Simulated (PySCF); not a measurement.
A core-ionisation job, as run on `C1[C@@H](C)P1`.

The calculation used delta-SCF UKS SCAN, pcX-2 on the ionised atom, pcseg-1 elsewhere, spin-free X2C (PySCF 2.14.0).

Input of the driver that calls PySCF (job settings, then Cartesian coordinates in Å):

```
{"job": {"kind": "xps"}, "charge": 0, "multiplicity": 1}
C      1.3209     0.0297    -0.1996
C      0.0489    -0.0055     0.6046
C     -1.1064    -0.8329     0.1595
P     -1.4538     1.0005     0.1294
H      1.1055     0.0029    -1.2792
H      1.9573    -0.8391     0.0378
H      1.9044     0.9402     0.0042
H      0.2076     0.0149     1.6904
H     -1.6626    -1.4030     0.9107
H     -1.0238    -1.3435    -0.8052
H     -1.0587     1.1827    -1.2338
```

The driver printed:

```
ground state, core basis on atom 0 (C), 126 functions
  cycle   1  E = -460.51644647  |g| = 4.18e-01
  cycle   2  E = -460.44416141  |g| = 6.47e-01
  cycle   3  E = -460.56155482  |g| = 1.10e-01
  cycle   4  E = -460.56550233  |g| = 3.10e-02
  cycle   5  E = -460.56575715  |g| = 6.59e-03
  cycle   6  E = -460.56577002  |g| = 2.27e-03
  cycle   7  E = -460.56577204  |g| = 7.20e-04
  cycle   8  E = -460.56577090  |g| = 1.94e-04
  E(ground) = -460.59328291 Eh
hole in C 1s of atom 0
  cycle   1  E = -449.31821422  |g| = 1.50e+00
  cycle   2  E = -448.65587482  |g| = 1.80e+00
  cycle   3  E = -449.81726151  |g| = 3.56e-01
  cycle   4  E = -449.85329704  |g| = 2.02e-01
  cycle   5  E = -449.87596994  |g| = 5.62e-02
  cycle   6  E = -449.87722257  |g| = 2.19e-02
  cycle   7  E = -449.87748419  |g| = 7.58e-03
  cycle   8  E = -449.87751638  |g| = 3.55e-03
  cycle   9  E = -449.87752610  |g| = 1.06e-03
  cycle  10  E = -449.87752789  |g| = 4.07e-04
  E(ion) = -449.90436505 Eh   <S^2> = 0.7683   hole on atom = 1.000   binding energy = 290.860 eV
ground state, core basis on atom 1 (C), 126 functions
  cycle   1  E = -460.56841486  |g| = 5.93e-02
  cycle   2  E = -460.56837429  |g| = 2.47e-02
  cycle   3  E = -460.56842564  |g| = 1.98e-02
  cycle   4  E = -460.56852560  |g| = 2.79e-03
  cycle   5  E = -460.56852729  |g| = 6.34e-04
  cycle   6  E = -460.56852817  |g| = 1.85e-04
  E(ground) = -460.59621522 Eh
hole in C 1s of atom 1
  cycle   1  E = -449.29921924  |g| = 1.52e+00
  cycle   2  E = -448.21951728  |g| = 2.08e+00
  cycle   3  E = -449.80546332  |g| = 4.07e-01
  cycle   4  E = -449.86627664  |g| = 1.71e-01
  cycle   5  E = -449.88137948  |g| = 6.83e-02
  cycle   6  E = -449.88412787  |g| = 1.79e-02
  cycle   7  E = -449.88431401  |g| = 6.81e-03
  cycle   8  E = -449.88435160  |g| = 2.54e-03
  cycle   9  E = -449.88435809  |g| = 1.52e-03
  cycle  10  E = -449.88436035  |g| = 4.44e-04
  E(ion) = -449.91173925 Eh   <S^2> = 0.7775   hole on atom = 1.000   binding energy = 290.739 eV
ground state, core basis on atom 2 (C), 126 functions
  cycle   1  E = -460.56793256  |g| = 5.76e-02
  cycle   2  E = -460.56785980  |g| = 2.41e-02
  cycle   3  E = -460.56782966  |g| = 2.59e-02
  cycle   4  E = -460.56800174  |g| = 2.72e-03
  cycle   5  E = -460.56800524  |g| = 5.00e-04
  E(ground) = -460.59585084 Eh
hole in C 1s of atom 2
  cycle   1  E = -449.30832829  |g| = 1.51e+00
  cycle   2  E = -448.35796973  |g| = 1.98e+00
  cycle   3  E = -449.81299331  |g| = 3.98e-01
  cycle   4  E = -449.86861770  |g| = 1.84e-01
  cycle   5  E = -449.88692836  |g| = 7.53e-02
  cycle   6  E = -449.88987687  |g| = 1.98e-02
  cycle   7  E = -449.89011129  |g| = 6.16e-03
  cycle   8  E = -449.89013949  |g| = 2.24e-03
  cycle   9  E = -449.89014566  |g| = 1.29e-03
  cycle  10  E = -449.89014696  |g| = 4.92e-04
  E(ion) = -449.91717151 Eh   <S^2> = 0.7748   hole on atom = 1.000   binding energy = 290.582 eV
ground state, core basis on atom 3 (P), 137 functions
  cycle   1  E = -460.68296827  |g| = 3.40e-01
  cycle   2  E = -460.68227769  |g| = 5.86e-02
  cycle   3  E = -460.67957544  |g| = 1.12e-01
  cycle   4  E = -460.68335856  |g| = 7.15e-03
  cycle   5  E = -460.68337028  |g| = 3.73e-03
  cycle   6  E = -460.68337551  |g| = 5.21e-04
  cycle   7  E = -460.68337470  |g| = 1.89e-04
  E(ground) = -460.68077624 Eh
hole in P 1s of atom 3
  cycle   1  E = -380.53630137  |g| = 4.72e+00
  cycle   2  E = -380.49344511  |g| = 2.26e+00
  cycle   3  E = -380.81654274  |g| = 1.14e+00
  cycle   4  E = -381.53796810  |g| = 4.94e-01
  cycle   5  E = -381.66432504  |g| = 1.99e-01
  cycle   6  E = -381.68419138  |g| = 5.06e-02
  cycle   7  E = -381.68527411  |g| = 1.63e-02
  cycle   8  E = -381.68540123  |g| = 5.62e-03
  cycle   9  E = -381.68541724  |g| = 1.75e-03
  cycle  10  E = -381.68541857  |g| = 7.33e-04
  cycle  11  E = -381.68541813  |g| = 4.28e-04
  E(ion) = -381.68354084 Eh   <S^2> = 0.7526   hole on atom = 1.000   binding energy = 2149.624 eV
hole in P 2p of atom 3
  cycle   1  E = -455.27150555  |g| = 1.38e+00
  cycle   2  E = -454.96859372  |g| = 1.32e+00
  cycle   3  E = -455.51872192  |g| = 4.63e-01
  cycle   4  E = -455.63752643  |g| = 1.98e-01
  cycle   5  E = -455.65620567  |g| = 7.31e-02
  cycle   6  E = -455.65892144  |g| = 1.81e-02
  cycle   7  E = -455.65906345  |g| = 8.41e-03
  cycle   8  E = -455.65910290  |g| = 1.75e-03
  cycle   9  E = -455.65910659  |g| = 1.26e-03
  cycle  10  E = -455.65910934  |g| = 7.02e-04
  cycle  11  E = -455.65911012  |g| = 3.33e-04
  E(ion) = -455.66715728 Eh   <S^2> = 0.7552   hole on atom = 1.002   binding energy = 136.428 eV
  2p3/2 = 136.055 eV   2p1/2 = 136.946 eV
```

The program numbers atoms from 0. The cycles run on a coarser grid; E(ground) and E(ion) are re-evaluated on a finer one, so they differ from the last cycles. The 2p3/2 and 2p1/2 values come from a spin–orbit splitting computed afterwards within the 2p shell; their 2:1 mean is the average over the three 2p orbitals, so it can differ from the printed binding energy of the one hole solved. The run used up to 137 basis functions and 78 SCF iterations in all.

Time: 24 s wall; peak memory 0.44 GiB. Hardware: Arm Neoverse V2, one thread (shared host).

Binding energies (atoms from 0): C1s of atom 0 290.86 eV; C1s of atom 1 290.74 eV; C1s of atom 2 290.58 eV; P1s of atom 3 2149.62 eV; P2p of atom 3 136.35 eV (mean of the shell).

Isolated species at its PBE0-D3(BJ)/def2-SVP geometry, gas phase.
